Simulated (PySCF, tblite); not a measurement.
# H6NF3, a solvent cluster as drawn: NMR shifts, interaction energy, infrared bands, spin-spin couplings and core binding energies, part 2 of 4

tblite 0.8.0 and PySCF 2.14.0. Atoms count from 0, parts from 1. The steps go on from the part before.

## 5. Interaction energy: wB97M-D3(BJ)/def2-TZVPD

Job settings and geometry (Å):

```
{"job": {"kind": "inter", "xc": "wB97M-D3(BJ)", "basis": "def2-TZVPD", "pairs": true}, "charge": 0, "multiplicity": 1, "parts": [{"atoms": "0-3", "charge": 0, "multiplicity": 1}, {"atoms": "4-5", "charge": 0, "multiplicity": 1}, {"atoms": "6-7", "charge": 0, "multiplicity": 1}, {"atoms": "8-9", "charge": 0, "multiplicity": 1}]}
N     -0.282958     0.073865     0.235997
H      0.300760    -0.692062     0.562665
H     -1.108652    -0.302537    -0.262226
H      0.256616     0.663380    -0.392939
F     -1.363601     1.305573     2.011858
H     -0.728938     0.695962     1.132629
F     -3.502476     0.794396     1.311553
H     -2.584169     1.074777     1.698644
F     -2.821123    -0.547110    -0.566952
H     -3.206355    -0.027191     0.163591
```

With the program's defaults for keys left out, this is: wB97M-D3(BJ)/def2-TZVPD interaction energy, counterpoise and uncorrected, gas phase.

Standard output:

```text
part 1, own basis, geometry of the cluster
coarse grid: 12536 points
cycle   1  E = -56.5693937977  dE = -1.489e-01  |g| = 2.966e-01  |ddm| = 1.087e+00
cycle   2  E = -56.5773295397  dE = -7.936e-03  |g| = 2.688e-01  |ddm| = 2.611e-01
cycle   3  E = -56.5909855345  dE = -1.366e-02  |g| = 2.043e-02  |ddm| = 1.090e-01
cycle   4  E = -56.5910887369  dE = -1.032e-04  |g| = 5.167e-03  |ddm| = 1.698e-02
cycle   5  E = -56.5911000630  dE = -1.133e-05  |g| = 7.893e-04  |ddm| = 8.659e-03
cycle   6  E = -56.5911005389  dE = -4.759e-07  |g| = 1.146e-04  |ddm| = 3.288e-03
final grid: 27112 points
cycle   7  E = -56.5910926399  dE = -1.489e-08  |g| = 6.317e-05  |ddm| = 8.490e-04
cycle   8  E = -56.5910926418  dE = -1.965e-09  |g| = 5.089e-05  |ddm| = 2.841e-04
cycle   9  E = -56.5910926425  dE = -6.289e-10  |g| = 1.223e-05  |ddm| = 5.769e-05
converged SCF energy = -56.5910926425

part 2, own basis, geometry of the cluster
coarse grid: 7776 points
cycle   1  E = -100.3826976731  dE = -2.254e-01  |g| = 5.516e-01  |ddm| = 5.605e-01
cycle   2  E = -100.3481409677  dE =  3.456e-02  |g| = 8.267e-01  |ddm| = 5.318e-01
cycle   3  E = -100.4479791891  dE = -9.984e-02  |g| = 3.920e-02  |ddm| = 2.675e-01
cycle   4  E = -100.4482300764  dE = -2.509e-04  |g| = 1.255e-02  |ddm| = 1.549e-02
cycle   5  E = -100.4482644718  dE = -3.440e-05  |g| = 1.517e-03  |ddm| = 7.586e-03
cycle   6  E = -100.4482660248  dE = -1.553e-06  |g| = 3.062e-04  |ddm| = 2.520e-03
final grid: 16976 points
cycle   7  E = -100.4482504369  dE = -5.837e-08  |g| = 3.443e-04  |ddm| = 4.241e-04
cycle   8  E = -100.4482504338  dE =  3.164e-09  |g| = 4.276e-04  |ddm| = 2.528e-04
cycle   9  E = -100.4482504595  dE = -2.570e-08  |g| = 2.561e-05  |ddm| = 1.462e-04
cycle  10  E = -100.4482504600  dE = -5.457e-10  |g| = 1.662e-06  |ddm| = 4.376e-05
converged SCF energy = -100.4482504600

part 3, own basis, geometry of the cluster
coarse grid: 7776 points
cycle   1  E = -100.4511789266  dE = -1.676e-01  |g| = 4.855e-01  |ddm| = 5.910e-01
cycle   2  E = -100.4483815293  dE =  2.797e-03  |g| = 5.860e-01  |ddm| = 4.171e-01
cycle   3  E = -100.4947502879  dE = -4.637e-02  |g| = 2.722e-02  |ddm| = 1.929e-01
cycle   4  E = -100.4948416657  dE = -9.138e-05  |g| = 6.786e-03  |ddm| = 1.086e-02
cycle   5  E = -100.4948504093  dE = -8.744e-06  |g| = 6.833e-04  |ddm| = 4.536e-03
final grid: 16976 points
cycle   6  E = -100.4948470120  dE = -2.242e-07  |g| = 2.020e-04  |ddm| = 1.158e-03
cycle   7  E = -100.4948470327  dE = -2.069e-08  |g| = 1.303e-04  |ddm| = 3.362e-04
cycle   8  E = -100.4948470357  dE = -3.075e-09  |g| = 6.407e-05  |ddm| = 7.276e-05
cycle   9  E = -100.4948470369  dE = -1.124e-09  |g| = 5.161e-06  |ddm| = 7.039e-05
cycle  10  E = -100.4948470369  dE = -6.281e-12  |g| = 8.526e-07  |ddm| = 3.789e-06
converged SCF energy = -100.4948470369

part 4, own basis, geometry of the cluster
coarse grid: 7776 points
cycle   1  E = -100.4631704956  dE = -1.341e-01  |g| = 4.728e-01  |ddm| = 6.041e-01
cycle   2  E = -100.4643027553  dE = -1.132e-03  |g| = 5.390e-01  |ddm| = 3.961e-01
cycle   3  E = -100.5026635337  dE = -3.836e-02  |g| = 2.640e-02  |ddm| = 1.786e-01
cycle   4  E = -100.5027448157  dE = -8.128e-05  |g| = 5.737e-03  |ddm| = 1.071e-02
cycle   5  E = -100.5027508210  dE = -6.005e-06  |g| = 5.247e-04  |ddm| = 4.043e-03
final grid: 16976 points
cycle   6  E = -100.5027455022  dE = -1.094e-07  |g| = 1.381e-04  |ddm| = 9.610e-04
cycle   7  E = -100.5027455100  dE = -7.764e-09  |g| = 9.270e-05  |ddm| = 2.633e-04
cycle   8  E = -100.5027455113  dE = -1.303e-09  |g| = 3.741e-05  |ddm| = 4.978e-05
cycle   9  E = -100.5027455116  dE = -3.547e-10  |g| = 3.489e-06  |ddm| = 4.817e-05
converged SCF energy = -100.5027455116

part 1, own basis, relaxed alone
coarse grid: 12536 points
cycle   1  E = -56.5694019873  dE = -1.294e-01  |g| = 3.023e-01  |ddm| = 1.089e+00
cycle   2  E = -56.5779565093  dE = -8.555e-03  |g| = 2.716e-01  |ddm| = 2.676e-01
cycle   3  E = -56.5918780721  dE = -1.392e-02  |g| = 2.124e-02  |ddm| = 1.115e-01
cycle   4  E = -56.5919836836  dE = -1.056e-04  |g| = 5.194e-03  |ddm| = 1.728e-02
cycle   5  E = -56.5919948210  dE = -1.114e-05  |g| = 7.322e-04  |ddm| = 8.716e-03
cycle   6  E = -56.5919952361  dE = -4.151e-07  |g| = 1.111e-04  |ddm| = 3.175e-03
final grid: 27112 points
cycle   7  E = -56.5919838248  dE = -1.586e-08  |g| = 6.402e-05  |ddm| = 7.275e-04
cycle   8  E = -56.5919838268  dE = -2.047e-09  |g| = 5.178e-05  |ddm| = 2.367e-04
cycle   9  E = -56.5919838275  dE = -6.507e-10  |g| = 1.224e-05  |ddm| = 5.015e-05
converged SCF energy = -56.5919838275

part 2, own basis, relaxed alone
coarse grid: 7776 points
cycle   1  E = -100.4688163545  dE = -9.408e-02  |g| = 4.644e-01  |ddm| = 6.197e-01
cycle   2  E = -100.4724975214  dE = -3.681e-03  |g| = 5.038e-01  |ddm| = 3.808e-01
cycle   3  E = -100.5053108250  dE = -3.281e-02  |g| = 2.574e-02  |ddm| = 1.678e-01
cycle   4  E = -100.5053868029  dE = -7.598e-05  |g| = 5.006e-03  |ddm| = 1.077e-02
cycle   5  E = -100.5053914440  dE = -4.641e-06  |g| = 4.334e-04  |ddm| = 3.766e-03
final grid: 16976 points
cycle   6  E = -100.5053936431  dE = -6.401e-08  |g| = 1.065e-04  |ddm| = 8.220e-04
cycle   7  E = -100.5053936465  dE = -3.444e-09  |g| = 8.172e-05  |ddm| = 2.181e-04
cycle   8  E = -100.5053936474  dE = -8.725e-10  |g| = 2.046e-05  |ddm| = 3.746e-05
converged SCF energy = -100.5053936474

part 3, own basis, relaxed alone: E = -100.5053936474 (as before)

part 4, own basis, relaxed alone: E = -100.5053936474 (as before)

cluster
final grid: 78040 points
cycle   1  E = -358.1406508060  dE = -2.153e-01  |g| = 2.091e-01  |ddm| = 1.076e+00
cycle   2  E = -358.1561869756  dE = -1.554e-02  |g| = 1.342e-01  |ddm| = 3.563e-01
cycle   3  E = -358.1591576161  dE = -2.971e-03  |g| = 5.870e-02  |ddm| = 1.009e-01
cycle   4  E = -358.1600263761  dE = -8.688e-04  |g| = 1.448e-02  |ddm| = 8.144e-02
cycle   5  E = -358.1600785187  dE = -5.214e-05  |g| = 6.031e-03  |ddm| = 2.203e-02
cycle   6  E = -358.1600842990  dE = -5.780e-06  |g| = 1.238e-03  |ddm| = 5.170e-03
cycle   7  E = -358.1600847904  dE = -4.914e-07  |g| = 2.261e-04  |ddm| = 3.224e-03
cycle   8  E = -358.1600848094  dE = -1.901e-08  |g| = 1.219e-04  |ddm| = 7.747e-04
cycle   9  E = -358.1600848123  dE = -2.950e-09  |g| = 2.863e-05  |ddm| = 2.421e-04
cycle  10  E = -358.1600848126  dE = -2.911e-10  |g| = 5.355e-06  |ddm| = 1.307e-04
converged SCF energy = -358.1600848126

part 1 in the basis of the cluster
final grid: 78040 points
cycle   1  E = -56.5915028040  dE = -4.172e-04  |g| = 4.749e-03  |ddm| = 8.794e-01
cycle   2  E = -56.5915190890  dE = -1.629e-05  |g| = 1.170e-03  |ddm| = 1.640e-01
cycle   3  E = -56.5915200504  dE = -9.614e-07  |g| = 8.669e-04  |ddm| = 3.433e-02
cycle   4  E = -56.5915202071  dE = -1.566e-07  |g| = 6.806e-05  |ddm| = 2.260e-03
cycle   5  E = -56.5915202124  dE = -5.300e-09  |g| = 1.099e-05  |ddm| = 9.168e-04
cycle   6  E = -56.5915202125  dE = -1.138e-10  |g| = 2.619e-06  |ddm| = 7.965e-05
converged SCF energy = -56.5915202125

part 2 in the basis of the cluster
final grid: 78040 points
cycle   1  E = -100.4485801651  dE = -3.314e-04  |g| = 3.534e-03  |ddm| = 3.745e-01
cycle   2  E = -100.4485845381  dE = -4.373e-06  |g| = 7.250e-04  |ddm| = 5.021e-02
cycle   3  E = -100.4485846263  dE = -8.821e-08  |g| = 7.611e-04  |ddm| = 8.202e-03
cycle   4  E = -100.4485847078  dE = -8.149e-08  |g| = 4.581e-05  |ddm| = 4.893e-04
cycle   5  E = -100.4485847084  dE = -6.557e-10  |g| = 8.718e-06  |ddm| = 2.752e-04
converged SCF energy = -100.4485847084

part 3 in the basis of the cluster
final grid: 78040 points
cycle   1  E = -100.4950456881  dE = -2.027e-04  |g| = 2.561e-03  |ddm| = 2.895e-01
cycle   2  E = -100.4950480683  dE = -2.380e-06  |g| = 4.238e-04  |ddm| = 3.528e-02
cycle   3  E = -100.4950481341  dE = -6.574e-08  |g| = 2.892e-04  |ddm| = 5.581e-03
cycle   4  E = -100.4950481452  dE = -1.116e-08  |g| = 4.160e-05  |ddm| = 2.121e-04
cycle   5  E = -100.4950481456  dE = -3.713e-10  |g| = 3.995e-06  |ddm| = 1.560e-04
converged SCF energy = -100.4950481456

part 4 in the basis of the cluster
final grid: 78040 points
cycle   1  E = -100.5028716585  dE = -1.313e-04  |g| = 2.154e-03  |ddm| = 2.671e-01
cycle   2  E = -100.5028735220  dE = -1.864e-06  |g| = 3.633e-04  |ddm| = 3.577e-02
cycle   3  E = -100.5028735785  dE = -5.644e-08  |g| = 2.159e-04  |ddm| = 6.482e-03
cycle   4  E = -100.5028735846  dE = -6.152e-09  |g| = 3.259e-05  |ddm| = 2.641e-04
cycle   5  E = -100.5028735849  dE = -2.344e-10  |g| = 2.712e-06  |ddm| = 2.029e-04
converged SCF energy = -100.5028735849

parts 1 and 2 in the basis of the cluster
final grid: 78040 points
cycle   1  E = -157.0839682085  dE = -1.159e-01  |g| = 1.495e-01  |ddm| = 9.976e-01
cycle   2  E = -157.0905481359  dE = -6.580e-03  |g| = 1.007e-01  |ddm| = 2.564e-01
cycle   3  E = -157.0921895227  dE = -1.641e-03  |g| = 4.507e-02  |ddm| = 6.615e-02
cycle   4  E = -157.0926167795  dE = -4.273e-04  |g| = 8.521e-03  |ddm| = 5.437e-02
cycle   5  E = -157.0926461300  dE = -2.935e-05  |g| = 2.898e-03  |ddm| = 1.847e-02
cycle   6  E = -157.0926480220  dE = -1.892e-06  |g| = 7.522e-04  |ddm| = 5.480e-03
cycle   7  E = -157.0926482447  dE = -2.227e-07  |g| = 1.012e-04  |ddm| = 2.889e-03
cycle   8  E = -157.0926482500  dE = -5.301e-09  |g| = 1.557e-05  |ddm| = 5.930e-04
cycle   9  E = -157.0926482502  dE = -2.535e-10  |g| = 3.910e-06  |ddm| = 1.425e-04
converged SCF energy = -157.0926482502

parts 1 and 3 in the basis of the cluster
final grid: 78040 points
cycle   1  E = -157.0923579052  dE = -1.377e-03  |g| = 1.177e-02  |ddm| = 9.321e-01
cycle   2  E = -157.0924650147  dE = -1.071e-04  |g| = 6.390e-03  |ddm| = 1.670e-01
cycle   3  E = -157.0924790787  dE = -1.406e-05  |g| = 3.929e-03  |ddm| = 2.023e-02
cycle   4  E = -157.0924846990  dE = -5.620e-06  |g| = 6.378e-04  |ddm| = 1.466e-02
cycle   5  E = -157.0924849715  dE = -2.725e-07  |g| = 2.297e-04  |ddm| = 2.078e-03
cycle   6  E = -157.0924849906  dE = -1.915e-08  |g| = 1.044e-04  |ddm| = 1.361e-03
cycle   7  E = -157.0924849943  dE = -3.652e-09  |g| = 1.310e-05  |ddm| = 6.173e-04
cycle   8  E = -157.0924849946  dE = -2.651e-10  |g| = 2.674e-06  |ddm| = 2.759e-04
converged SCF energy = -157.0924849946

parts 1 and 4 in the basis of the cluster
final grid: 78040 points
cycle   1  E = -157.0924941604  dE = -4.991e-03  |g| = 3.053e-02  |ddm| = 9.183e-01
cycle   2  E = -157.0927495288  dE = -2.554e-04  |g| = 2.369e-02  |ddm| = 1.724e-01
cycle   3  E = -157.0928292921  dE = -7.976e-05  |g| = 5.742e-03  |ddm| = 2.500e-02
cycle   4  E = -157.0928412243  dE = -1.193e-05  |g| = 1.103e-03  |ddm| = 2.499e-02
cycle   5  E = -157.0928417049  dE = -4.806e-07  |g| = 4.990e-04  |ddm| = 2.899e-03
cycle   6  E = -157.0928417927  dE = -8.779e-08  |g| = 1.620e-04  |ddm| = 1.380e-03
cycle   7  E = -157.0928418086  dE = -1.587e-08  |g| = 2.048e-05  |ddm| = 1.050e-03
cycle   8  E = -157.0928418092  dE = -6.056e-10  |g| = 4.257e-06  |ddm| = 3.539e-04
converged SCF energy = -157.0928418092

parts 2 and 3 in the basis of the cluster
final grid: 78040 points
cycle   1  E = -200.9449483401  dE = -3.635e-02  |g| = 7.113e-02  |ddm| = 5.158e-01
cycle   2  E = -200.9468104212  dE = -1.862e-03  |g| = 3.044e-02  |ddm| = 1.272e-01
cycle   3  E = -200.9469884441  dE = -1.780e-04  |g| = 1.913e-02  |ddm| = 3.144e-02
cycle   4  E = -200.9470540844  dE = -6.564e-05  |g| = 4.057e-03  |ddm| = 1.634e-02
cycle   5  E = -200.9470585372  dE = -4.453e-06  |g| = 5.389e-04  |ddm| = 5.049e-03
cycle   6  E = -200.9470586868  dE = -1.497e-07  |g| = 3.615e-04  |ddm| = 1.465e-03
cycle   7  E = -200.9470587092  dE = -2.238e-08  |g| = 8.798e-05  |ddm| = 2.360e-04
cycle   8  E = -200.9470587127  dE = -3.552e-09  |g| = 1.785e-05  |ddm| = 1.757e-04
cycle   9  E = -200.9470587131  dE = -3.812e-10  |g| = 4.876e-06  |ddm| = 5.404e-05
converged SCF energy = -200.9470587131

parts 2 and 4 in the basis of the cluster
final grid: 78040 points
cycle   1  E = -200.9555797487  dE = -8.501e-04  |g| = 9.415e-03  |ddm| = 4.522e-01
cycle   2  E = -200.9556150273  dE = -3.528e-05  |g| = 6.333e-03  |ddm| = 6.786e-02
cycle   3  E = -200.9556214399  dE = -6.413e-06  |g| = 3.017e-03  |ddm| = 6.687e-03
cycle   4  E = -200.9556236288  dE = -2.189e-06  |g| = 5.003e-04  |ddm| = 6.782e-03
cycle   5  E = -200.9556237369  dE = -1.081e-07  |g| = 2.888e-04  |ddm| = 1.064e-03
cycle   6  E = -200.9556237525  dE = -1.561e-08  |g| = 5.972e-05  |ddm| = 2.358e-04
cycle   7  E = -200.9556237543  dE = -1.787e-09  |g| = 9.768e-06  |ddm| = 1.979e-04
cycle   8  E = -200.9556237545  dE = -1.262e-10  |g| = 2.608e-06  |ddm| = 4.064e-05
converged SCF energy = -200.9556237545

parts 3 and 4 in the basis of the cluster
final grid: 78040 points
cycle   1  E = -201.0006535321  dE = -1.821e-02  |g| = 5.066e-02  |ddm| = 4.301e-01
cycle   2  E = -201.0015547721  dE = -9.012e-04  |g| = 2.337e-02  |ddm| = 7.285e-02
cycle   3  E = -201.0016462859  dE = -9.151e-05  |g| = 1.321e-02  |ddm| = 1.935e-02
cycle   4  E = -201.0016779905  dE = -3.170e-05  |g| = 2.417e-03  |ddm| = 9.824e-03
cycle   5  E = -201.0016796035  dE = -1.613e-06  |g| = 2.958e-04  |ddm| = 2.585e-03
cycle   6  E = -201.0016796499  dE = -4.649e-08  |g| = 1.819e-04  |ddm| = 7.413e-04
cycle   7  E = -201.0016796552  dE = -5.271e-09  |g| = 4.626e-05  |ddm| = 1.645e-04
cycle   8  E = -201.0016796557  dE = -4.536e-10  |g| = 4.622e-06  |ddm| = 6.413e-05
converged SCF energy = -201.0016796557

Interaction energy (kcal/mol)
  counterpoise      -79.700
  uncorrected       -80.396
  dispersion part    -3.108
  deformation        44.675
  binding           -35.026

Decomposition of the uncorrected value (kcal/mol)
  electrostatic    -106.962
  Pauli             176.990
  orbital          -147.316
  dispersion         -3.108

Charge of each part in the cluster: 0.210 -0.114 -0.061 -0.035

Pairs (kcal/mol): 1-2 -33.930, 1-3 -4.055, 1-4 0.355, 2-3 -2.664, 2-4 -2.868, 3-4 -2.850
  two-body sum -46.012, many-body rest -33.689
```

It took 3.4 min on 1 thread of Arm Neoverse N1, shared host; peak memory 0.64 GiB.

Contacts at this geometry (a selection, picked against the atoms' radii; other short pairs can be missing):

```
  atoms  distance (Å)  kind (by distance and angle)  angle (°)
H7···F4          1.28                 hydrogen bond        170
H9···F6          1.44                 hydrogen bond        169
H2···F8          1.76                 hydrogen bond        156
```

The decomposition goes in steps from the parts' own densities: electrostatics between them unchanged, then the rise on making their orbitals orthogonal (called Pauli here; it holds the exchange-correlation between the parts too, so it can be small or negative at long range), then orbital relaxation, then the dispersion term. Charges of the parts share the cluster's density out in proportion to the parts' own densities.

The SCF energies in the log hold no dispersion term; the tabulated energies do.

The parts:

```
part  SMILES  deformation (kcal/mol)  HOMO alone (eV)  charge in the cluster (e)
   1       N                    0.56           -10.26                      0.210
   2       F                   35.83           -14.54                     -0.114
   3       F                    6.62           -14.54                     -0.061
   4       F                    1.66           -14.54                     -0.035
```

At this geometry H5 has moved to N0 of another part (1.18 Å), so this energy is mostly that of cutting a chemical bond between strained fragments, not an intermolecular interaction.

(Part 2 of 4 ends here.)
